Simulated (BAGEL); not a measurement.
# UHF/cc-pVTZ (density fitting with cc-pvqz-jkfit) run of CF (SMILES [C]F)

What is the vertical doublet–quartet gap of CF at UHF/cc-pVTZ (density fitting with cc-pvqz-jkfit)? 

The calculation is run with BAGEL 1.2.2.

1 further run of the same task is left out (set aside as unsound or not needed).

**1. The system as given**

CF has 2 atoms, charge 0, and is taken as a doublet. As SMILES, `[C]F`. The coordinates come from a PBE0-D4/def2-TZVP relaxation.

Bond lengths: C1–F2 1.268 Å.

**2. A single-point energy at UHF/cc-pVTZ (density fitting with cc-pvqz-jkfit)**

job.json reads:

```json
{ "bagel" : [

{
  "title" : "molecule",
  "basis" : "cc-pvtz.json",
  "df_basis" : "cc-pvqz-jkfit",
  "angstrom" : "true",
  "geometry" : [
    { "atom" : "C", "xyz" : [       0.000000,       0.000000,       0.003080 ] },
    { "atom" : "F", "xyz" : [       0.000000,       0.000000,       1.271320 ] }
  ]
},

{
  "title" : "uhf",
  "nopen" : 1
},

{
  "title" : "print",
  "file" : "orbitals.molden",
  "orbitals" : "true"
}

]}
```

The basis set cc-pVTZ is read from a file made from the Basis Set Exchange's data (not shown).

Command:

```
BAGEL_NUM_THREADS=1 BAGEL job.json > job.out
```

The log of the run:

```text
* using 1 threads per process

  ===============================================================
  ===============================================================

  *** Geometry ***

  { "atom" : "C", "xyz" : [      0.000000,      0.000000,      0.005820 ] },
  { "atom" : "F", "xyz" : [      0.000000,      0.000000,      2.402447 ] },

  Number of auxiliary basis functions:      212

  Since a DF basis is specified, we compute 2- and 3-index integrals:
    o Being stored without compression. Storage requirement is 0.006 GB

  Number of basis functions:       60
  Number of electrons      :       15

    * METHOD: MOLECULE                             0.03

  *** Open-shell HF ***

  === Nuclear Repulsion ===
    22.5316733238

      * DIIS with orbital gradients will be used.

  === UHF iteration (cc-pvtz.json) ===
      0       -137.09245956          0.05135773           0.01
      1       -137.15769234          0.04291164           0.01
      2       -137.19295440          0.02747489           0.01
      3       -137.22441287          0.00174528           0.01
      4       -137.22495751          0.00045308           0.01
      5       -137.22501919          0.00013091           0.01
      6       -137.22502842          0.00003136           0.01
      7       -137.22502908          0.00001029           0.01
      8       -137.22502919          0.00000531           0.01
      9       -137.22502924          0.00000081           0.01
     10       -137.22502924          0.00000028           0.01
     11       -137.22502924          0.00000010           0.01
     12       -137.22502924          0.00000004           0.01
     13       -137.22502924          0.00000002           0.01
     14       -137.22502924          0.00000001           0.01
     15       -137.22502924          0.00000001           0.01
    * SCF iteration converged.

    * S^2 (UHF) is 0.7619

    * Permanent dipole moment:
           (   -0.000000,     0.000000,    -0.177240) a.u.

    * METHOD: UHF                                  0.21

    * METHOD: PRINT                                0.01

  ===============================================================
```

Wall time 0.39 s (1 thread of Arm Neoverse V1, shared host).

**3. The quartet at the same level**

input.json reads:

```json
{ "bagel" : [

{
  "title" : "molecule",
  "basis" : "cc-pvtz.json",
  "df_basis" : "cc-pvqz-jkfit",
  "angstrom" : true,
  "geometry" : [
    { "atom" : "C", "xyz" : [       0.000000,       0.000000,       0.003080 ] },
    { "atom" : "F", "xyz" : [       0.000000,       0.000000,       1.271320 ] }
  ]
},

{
  "title" : "uhf",
  "nopen" : 3
},

{
  "title" : "print",
  "file" : "orbitals.molden",
  "orbitals" : true
}

]}
```

The basis set cc-pVTZ is read from a file made from the Basis Set Exchange's data (not shown).

Command:

```
BAGEL_NUM_THREADS=1 BAGEL input.json > input.out
```

The log of the run:

```text
* using 1 threads per process

  ===============================================================
  ===============================================================

  *** Geometry ***

  { "atom" : "C", "xyz" : [      0.000000,      0.000000,      0.005820 ] },
  { "atom" : "F", "xyz" : [      0.000000,      0.000000,      2.402447 ] },

  Number of auxiliary basis functions:      212

  Since a DF basis is specified, we compute 2- and 3-index integrals:
    o Being stored without compression. Storage requirement is 0.006 GB

  Number of basis functions:       60
  Number of electrons      :       15

    * METHOD: MOLECULE                             0.03

  *** Open-shell HF ***

  === Nuclear Repulsion ===
    22.5316733238

      * DIIS with orbital gradients will be used.

  === UHF iteration (cc-pvtz.json) ===
      0       -137.00365317          0.04230522           0.01
      1       -137.09260240          0.03150053           0.01
      2       -137.12235920          0.01880029           0.01
      3       -137.13908678          0.00275081           0.01
      4       -137.14063905          0.00069546           0.01
      5       -137.14081189          0.00023126           0.01
      6       -137.14086463          0.00005590           0.01
      7       -137.14087226          0.00003154           0.01
      8       -137.14087440          0.00001211           0.01
      9       -137.14087452          0.00000252           0.01
     10       -137.14087452          0.00000122           0.01
     11       -137.14087452          0.00000029           0.01
     12       -137.14087452          0.00000010           0.01
     13       -137.14087452          0.00000006           0.01
     14       -137.14087452          0.00000002           0.01
     15       -137.14087452          0.00000000           0.01
    * SCF iteration converged.

    * S^2 (UHF) is 3.7560

    * Permanent dipole moment:
           (   -0.000000,    -0.000000,     0.361780) a.u.

    * METHOD: UHF                                  0.21

    * METHOD: PRINT                                0.01

  ===============================================================
```

It took 0.38 s on 1 thread of Arm Neoverse V1, shared host.

**4. Outcome**

Level: UHF/cc-pVTZ (density fitting with cc-pvqz-jkfit).

| quantity | value |
| --- | --- |
| doublet: total energy | -137.22503 Eh |
| doublet: dipole moment | 0.45 D |
| doublet: ⟨S²⟩ | 0.762 |
| quartet: total energy | -137.14087 Eh |
| quartet: dipole moment | 0.92 D |
| quartet: ⟨S²⟩ | 3.756 |
| vertical energy of the quartet above the doublet | 2.290 eV |

What this shows: At this shape the quartet lies 2.29 eV (53 kcal/mol) above the doublet.
